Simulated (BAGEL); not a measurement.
# C3H10NP (SMILES CP(C)(C)=N): PBE0/6-31G(d) (density fitting with cc-pvqz-jkfit, spherical functions)

What is the energy change on altering one bond length of C3H10NP at PBE0/6-31G* (density fitting with cc-pvqz-jkfit, spherical functions)? 

Program for the calculation: BAGEL 1.2.2.

3 further runs of the same task are left out: 3 set aside as unsound or not needed. Runs told in other sessions of the task aren't counted.

### Step 1. The molecule

C3H10NP: 15 atoms, total charge 0, spin state singlet. As SMILES, `CP(C)(C)=N`. Geometry: relaxed at PBE0-D4/def2-TZVP.

Bond lengths: C1–P2 1.821 Å, P2–C3 1.821 Å, P2–C4 1.800 Å, P2–N5 1.557 Å, C1–H6 1.092 Å, C1–H7 1.092 Å, C1–H8 1.091 Å, C3–H9 1.092 Å, C3–H10 1.091 Å, C3–H11 1.092 Å, C4–H12 1.091 Å, C4–H13 1.091 Å, C4–H14 1.091 Å, N5–H15 1.011 Å. Some angles: C1–P2–C3 102.4°, C1–P2–C4 104.7°, C1–P2–N5 118.0°, C3–P2–C4 104.7°, C3–P2–N5 118.0°, C4–P2–N5 107.7°, P2–C1–H6 109.0°, P2–C1–H7 112.3°, P2–C1–H8 108.6°, P2–C3–H9 109.0°.

### Step 2. The energy at PBE0/6-31G(d) (density fitting with cc-pvqz-jkfit, spherical functions)

Input file input.json:

```json
{ "bagel": [

{
  "title": "molecule",
  "basis": "6-31gs.json",
  "df_basis": "cc-pvqz-jkfit",
  "angstrom": true,
  "geometry": [
    { "atom": "C", "xyz": [      -1.617390,       0.188470,       0.317020 ] },
    { "atom": "P", "xyz": [       0.100190,       0.341500,      -0.267080 ] },
    { "atom": "C", "xyz": [       1.053810,       0.152060,       1.272220 ] },
    { "atom": "C", "xyz": [       0.407880,      -1.175430,      -1.185510 ] },
    { "atom": "N", "xyz": [       0.450250,       1.537900,      -1.200290 ] },
    { "atom": "H", "xyz": [      -1.860440,       1.052310,       0.939680 ] },
    { "atom": "H", "xyz": [      -1.778920,      -0.722680,       0.897680 ] },
    { "atom": "H", "xyz": [      -2.281940,       0.192170,      -0.548560 ] },
    { "atom": "H", "xyz": [       0.868540,       1.015650,       1.914770 ] },
    { "atom": "H", "xyz": [       2.116300,       0.131260,       1.024150 ] },
    { "atom": "H", "xyz": [       0.787840,      -0.757150,       1.816300 ] },
    { "atom": "H", "xyz": [       0.182960,      -2.059590,      -0.587070 ] },
    { "atom": "H", "xyz": [       1.455280,      -1.192510,      -1.488920 ] },
    { "atom": "H", "xyz": [      -0.211330,      -1.170900,      -2.083270 ] },
    { "atom": "H", "xyz": [       0.326970,       2.466920,      -0.821150 ] }
  ]
},

{ "title": "ks", "xc_func": "pbe0" },

{ "title": "print", "file": "orbitals.molden", "orbitals": true }

]}
```

The basis set 6-31G* is read from a file made from the Basis Set Exchange's data (not shown).

The run is started by

```bash
BAGEL_NUM_THREADS=1 BAGEL input.json > input.out
```

The program printed:

```text
* using 1 threads per process

  ===============================================================
  ===============================================================

  *** Geometry ***

  { "atom" : "C", "xyz" : [     -3.056424,      0.356157,      0.599081 ] },
  { "atom" : "P", "xyz" : [      0.189332,      0.645341,     -0.504708 ] },
  { "atom" : "C", "xyz" : [      1.991412,      0.287352,      2.404147 ] },
  { "atom" : "C", "xyz" : [      0.770781,     -2.221241,     -2.240289 ] },
  { "atom" : "N", "xyz" : [      0.850849,      2.906210,     -2.268219 ] },
  { "atom" : "H", "xyz" : [     -3.515722,      1.988578,      1.775738 ] },
[... 7 lines of this table left out ...]
  { "atom" : "H", "xyz" : [     -0.399356,     -2.212680,     -3.936810 ] },
  { "atom" : "H", "xyz" : [      0.617884,      4.661803,     -1.551749 ] },

  Number of auxiliary basis functions:     1082

  Since a DF basis is specified, we compute 2- and 3-index integrals:
    o Being stored without compression. Storage requirement is 0.076 GB

  Number of basis functions:       94
  Number of electrons      :       50

    * METHOD: MOLECULE                             1.72

  *** Kohn-Sham DFT ***

    * Removing 31307 points whose weight is below 1.00e-10
    * Grid points: 192283

  === Nuclear Repulsion ===
   259.4875273337

       - DIIS with orbital gradients will be used.

  === KS iteration (pbe0 / 6-31gs.json) ===
      0       -445.99017462          0.11198441           0.94
      1       -359.67253509          0.13729755           0.95
      2       -422.12509421          0.12285249           0.93
      3       -495.02702144          0.13117296           0.92
      4       -507.76627260          0.09094058           0.91
      5       -512.93852236          0.06354534           0.95
[... 15 lines of this table left out ...]
     21       -516.06690564          0.00000003           0.93
     22       -516.06690564          0.00000000           0.93
    * SCF iteration converged.

    * Permanent dipole moment:
           (    0.397893,     0.746606,    -1.083403) a.u.

    * METHOD: KS                                  23.37

    * METHOD: PRINT                                0.02

  ===============================================================
```

Wall time 26 s (1 thread of Arm Neoverse V1, shared host); peak memory 0.84 GiB.

### Step 3. The distorted shape at the same level

Input file input.json:

```json
{ "bagel": [

{
  "title": "molecule",
  "basis": "6-31gs.json",
  "df_basis": "cc-pvqz-jkfit",
  "angstrom": true,
  "geometry": [
    { "atom": "C", "xyz": [      -1.663550,       0.416039,       0.454803 ] },
    { "atom": "P", "xyz": [       0.054030,       0.569069,      -0.129297 ] },
    { "atom": "C", "xyz": [       1.007650,       0.379629,       1.410003 ] },
    { "atom": "C", "xyz": [       0.407880,      -1.175430,      -1.185510 ] },
    { "atom": "N", "xyz": [       0.404090,       1.765469,      -1.062507 ] },
    { "atom": "H", "xyz": [      -1.906600,       1.279879,       1.077463 ] },
    { "atom": "H", "xyz": [      -1.825080,      -0.495111,       1.035463 ] },
    { "atom": "H", "xyz": [      -2.328100,       0.419739,      -0.410777 ] },
    { "atom": "H", "xyz": [       0.822380,       1.243219,       2.052553 ] },
    { "atom": "H", "xyz": [       2.070140,       0.358829,       1.161933 ] },
    { "atom": "H", "xyz": [       0.741680,      -0.529581,       1.954083 ] },
    { "atom": "H", "xyz": [       0.182960,      -2.059590,      -0.587070 ] },
    { "atom": "H", "xyz": [       1.455280,      -1.192510,      -1.488920 ] },
    { "atom": "H", "xyz": [      -0.211330,      -1.170900,      -2.083270 ] },
    { "atom": "H", "xyz": [       0.280810,       2.694489,      -0.683367 ] }
  ]
},

{ "title": "ks", "xc_func": "pbe0" },

{ "title": "print", "file": "orbitals.molden", "orbitals": true }

]}
```

The basis set 6-31G* is read from a file made from the Basis Set Exchange's data (not shown).

The run is started by

```bash
BAGEL_NUM_THREADS=1 BAGEL input.json > input.out
```

The program printed:

```text
* using 1 threads per process

  ===============================================================
  ===============================================================

  *** Geometry ***

  { "atom" : "C", "xyz" : [     -3.143654,      0.786200,      0.859453 ] },
  { "atom" : "P", "xyz" : [      0.102102,      1.075385,     -0.244336 ] },
  { "atom" : "C", "xyz" : [      1.904183,      0.717395,      2.664520 ] },
  { "atom" : "C", "xyz" : [      0.770781,     -2.221241,     -2.240289 ] },
  { "atom" : "N", "xyz" : [      0.763619,      3.336253,     -2.007847 ] },
  { "atom" : "H", "xyz" : [     -3.602952,      2.418621,      2.036110 ] },
[... 7 lines of this table left out ...]
  { "atom" : "H", "xyz" : [     -0.399356,     -2.212680,     -3.936810 ] },
  { "atom" : "H", "xyz" : [      0.530654,      5.091846,     -1.291376 ] },

  Number of auxiliary basis functions:     1082

  Since a DF basis is specified, we compute 2- and 3-index integrals:
    o Being stored without compression. Storage requirement is 0.076 GB

  Number of basis functions:       94
  Number of electrons      :       50

    * METHOD: MOLECULE                             1.71

  *** Kohn-Sham DFT ***

    * Removing 30640 points whose weight is below 1.00e-10
    * Grid points: 192950

  === Nuclear Repulsion ===
   252.3706850518

       - DIIS with orbital gradients will be used.

  === KS iteration (pbe0 / 6-31gs.json) ===
      0       -445.93406641          0.11007856           0.96
      1       -359.51552834          0.13615049           0.94
      2       -420.66896618          0.11957874           0.91
      3       -495.70733452          0.11874411           0.94
      4       -507.97845624          0.08562939           0.94
      5       -513.44951478          0.05659824           0.94
[... 17 lines of this table left out ...]
     23       -516.04892486          0.00000002           0.94
     24       -516.04892486          0.00000000           0.94
    * SCF iteration converged.

    * Permanent dipole moment:
           (    0.423245,     0.632968,    -1.158620) a.u.

    * METHOD: KS                                  25.12

    * METHOD: PRINT                                0.02

  ===============================================================
```

Run time: 27 s. Hardware: 1 thread of Arm Neoverse V1, shared host; peak memory 0.85 GiB.

### Step 4. What came out

At PBE0/6-31G* (density fitting with cc-pvqz-jkfit, spherical functions):

| quantity | value |
| --- | --- |
| first shape: total energy | -516.06691 Eh |
| first shape: dipole moment | 3.49 D |
| first shape: HOMO energy | -5.73 eV |
| first shape: LUMO energy | 2.12 eV |
| first shape: HOMO–LUMO gap | 7.85 eV |
| distorted shape: total energy | -516.04892 Eh |
| distorted shape: dipole moment | 3.52 D |
| distorted shape: HOMO energy | -5.81 eV |
| distorted shape: LUMO energy | 1.79 eV |
| distorted shape: HOMO–LUMO gap | 7.60 eV |
| energy change with the P2–C4 bond stretched from 1.800 to 2.070 Å | 0.489 eV |

What this shows: With the P2–C4 bond stretched from 1.800 to 2.070 Å the energy rises by 0.49 eV (47.2 kJ/mol). The first shape isn't relaxed at this level, so the change isn't measured from a minimum.
